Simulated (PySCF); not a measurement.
Isomers of C4H5F. Method used: PBE0-D3(BJ)/def2-SVP geometry optimisation, gas phase (PySCF 2.14.0). One conformer each; no zero-point energy, no entropy. No frequencies were run at this level. Point groups hold within 0.08 Å.

Question: Order them by energy at this level, lowest first, and give relative energies in kcal/mol.
A. `C[C@@H]1C=C1F`
B. `[CH2:1]=[C:2]=[CH:3][CH2:4][F:5]` with C2–C3–C4–F5 -126°
C. `C(#C)[C@@H](F)C`

Answer: B (0.0), C (3.8), A (16.5).

As drawn, the lowest has cumulated double bonds, which the highest lacks; the highest has a three-membered ring, which the lowest lacks.

| SMILES | E (Eh) | E rel (kcal/mol) | dipole (D) | point group | A, B, C (MHz) |
| --- | --- | --- | --- | --- | --- |
| C=C=CCF | -254.73005 | 0.0 | 1.81 | C1 | 21953, 2231, 2215 |
| C#C[C@H](C)F | -254.72404 | 3.8 | 1.79 | C1 | 8925, 3848, 2901 |
| C[C@@H]1C=C1F | -254.70381 | 16.5 | 1.02 | C1 | 10589, 3782, 3081 |

Question: How do the relative energies change in single points at PBE0/pcSseg-1 (no added dispersion term) on the same geometries?

Answer: 
```
       SMILES  PBE0-D3(BJ)/def2-SVP (kcal/mol)  PBE0/pcSseg-1 (kcal/mol)  shift
      C=C=CCF                              0.0                       0.0    0.0
 C#C[C@H](C)F                              3.8                       3.2   -0.6
C[C@@H]1C=C1F                             16.5                      19.5   +3.0
```

Each column counts from its own lowest isomer. The order is unchanged; the largest shift is 3.0 kcal/mol.

Question: As an exercise, what shares would exp(−E/RT) give at 1000 K from these electronic energies alone (no entropy, no degeneracies)?

Answer: RT = 1.987 kcal/mol: C=C=CCF 86.9 %, C#C[C@H](C)F 13.0 %, C[C@@H]1C=C1F under 0.1 %.

Wall time of the runs with 10 atoms in the input: PBE0/pcSseg-1 NMR shielding (3 runs), 6.3 to 9.9 s each; PBE0-D3(BJ)/def2-SVP geometry optimisation (3 runs), 8.3 to 42 s each. They ran on one thread (processor not recorded). This isn't a like-for-like benchmark.
